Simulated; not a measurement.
Consider the substitution at a C–C bond: `CCC(N)CN` + H–F → `CCC(N)F` + CH₃NH₂.

Program: an electronic-structure code. Geometries: PBE0-D4/def2-TZVP. ΔE: electronic, gas phase. CCSD(T)/CBS adds triple-zeta CCSD(T) − MP2 to the extrapolated MP2 energy (def2 sets, frozen cores). This one scheme is used for every species. Functionals use def2-TZVPP. B3LYP here is the variant with VWN-RPA as its local correlation; programs differ in this. Each species was taken in one conformer, which may not be the lowest.

```json
{"level": "B2PLYP", "ΔE (kcal/mol)": "-1.7"}
{"level": "B3LYP", "ΔE (kcal/mol)": "-4.8"}
```

Q: What does CCSD(T)/CBS give? (An estimate is asked.)

A: the program gave: +3.0 kcal/mol. The listed levels differ from it by -4.7, -7.8 kcal/mol.

Largest T1 diagnostic among the species: 0.010.

The D4 term adds +3.2 kcal/mol with B3LYP and +1.8 kcal/mol with PBE0; it sums over pairs of atoms, weighted by their polarisabilities, and B3LYP, whose exchange is more repulsive, gets the larger term. In def2-TZVPP, CCSD(T) changes the Hartree–Fock value by +8.0 kcal/mol (the triples alone add +0.8 kcal/mol) and MP2 changes it by +10.3 kcal/mol. From PBE to PBE0 (25 % exact exchange), in def2-TZVPP and without D4, ΔE moves by +1.1 kcal/mol.

CCSD(T)/CBS has its own doubt, a few kJ/mol and more with outer-core shells, so smaller differences from it don't rank the levels.

Wall-clock times of runs on species here (2 to 18 atoms): PBE0-D4/def2-TZVPP single point (4 runs), 0.15 to 4 s each on 2 to 4 threads, plus one NVIDIA H100 GPU for one of the runs; PBE0-D4/def2-TZVP vibrational analysis (2 runs), 1.2 to 25 s each on 2 threads. They ran on AMD EPYC 7R13 or Arm Neoverse V2 (where recorded). Some hosts and some GPUs were shared with other jobs. The program was a development build.
